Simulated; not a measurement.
C3H4F (`[CH]=CCF`) radical at its PBE0-D4/def2-TZVP geometry, where that method's forces vanish. Total charge 0; spin multiplicity 2.

```xyz
8

C    -1.4763   -0.1492   -0.4997
C    -0.2208    0.2002   -0.4649
C     0.7067   -0.1057    0.6652
F     1.8420   -0.7379    0.1873
H    -2.3290   -0.0358   -1.1514
H     0.2147    0.7693   -1.2922
H     0.2297   -0.7582    1.3991
H     1.0330    0.8172    1.1566
```

**Question.** What forces (eV/Å) does r2SCAN-D4/def2-TZVPP give on these atoms? (An estimate is asked.)

**Answer.** The program gave:
```
C1  -0.187 -0.041 -0.034
C2   0.077  0.046 -0.058
C3  -0.254  0.153  0.196
F4   0.303 -0.164 -0.138
H5   0.019 -0.005  0.021
H6   0.028  0.006  0.000
H7   0.003 -0.002  0.007
H8   0.011  0.006  0.005
```

Wall times of runs on this molecule (8 atoms): PBE0-D4/def2-TZVPP single point, 4.6 s; PBE0-D4/def2-TZVP relaxation, 39 s. They ran on 2 threads of AMD EPYC 7R13. The hosts were shared, so the times are rough. The program was a development build.
